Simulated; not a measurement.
**Two structures, one formula**

Two relaxed structures of C4H5 (charge -1), closed shell (PBE0-D4/def2-TZVPD; forces vanish, vibrations not checked).

A:

```
9
angstrom
C -0.0683 1.8464 -0.9744
C -0.3691 0.6594 -0.4101
C -0.7298 -0.4433 0.0995
C 0.1094 -1.4661 0.7836
H 0.1822 1.9304 -2.0299
H -0.1100 2.7750 -0.4090
H 1.1878 -1.2141 0.8464
H 0.0363 -2.4417 0.2836
H -0.2385 -1.6461 1.8101
```

B:

| atom | x (Å) | y (Å) | z (Å) |
| --- | --- | --- | --- |
| C1 | -0.1208 | 1.8587 | -0.8096 |
| C2 | 0.0700 | 0.5443 | -1.1232 |
| C3 | -0.4028 | -0.6247 | -0.4994 |
| C4 | 0.1228 | -1.2510 | 0.5517 |
| H5 | 0.2089 | 2.6488 | -1.4778 |
| H6 | -0.6858 | 2.1527 | 0.0703 |
| H7 | 1.0416 | -0.9096 | 1.0651 |
| H8 | -0.3256 | -2.1475 | 0.9895 |
| H9 | 0.6048 | 0.3580 | -2.0629 |

Program: an electronic-structure code. Basis: def2-TZVPPD. Cores are frozen in the correlated methods. B3LYP uses VWN-RPA correlation.

Which structure is lower at CCSD(T), and by how much? (An estimate is asked for; the value comes from the calculation.)

By the calculation: A, by 0.26 kcal/mol (electronic energy, against the other); a gap this small isn't resolved in one triple-zeta basis. By their contacts, A is C₄H₅ ([CH2][C][C][CH3]), total charge -1 and B is C₄H₅ ([CH2][C][CH][CH2]), total charge -1.

Do the other methods give the same order? (Judge from chemistry; the calculation decides.)

Computed: Not all: B3LYP-D4 gives the other order.

```
   method  E(B) − E(A) (kcal/mol)
   PBE-D4                    0.32
r2SCAN-D4                    0.67
  PBE0-D4                    0.70
 B3LYP-D4                   -0.01
  wB97M-V                    0.40
       HF                    0.30
      MP2                    1.83
     CCSD                    0.54
  CCSD(T)                    0.26
```

T1 diagnostic: at most 0.018.

Labels in which every atom is bracketed show which atoms are joined, not bond orders.

For scale, one of the runs: CCSD(T)/def2-TZVPPD, 233 basis functions, launched by `dft run in.yaml --threads 2 --pin off --events-out ev --progress --plain --max-ram 4352MiB`. Hardware: 2 CPU threads of an AMD EPYC 9B45, shared host. Wall time 2.4 min; peak host memory 1.8 GiB.
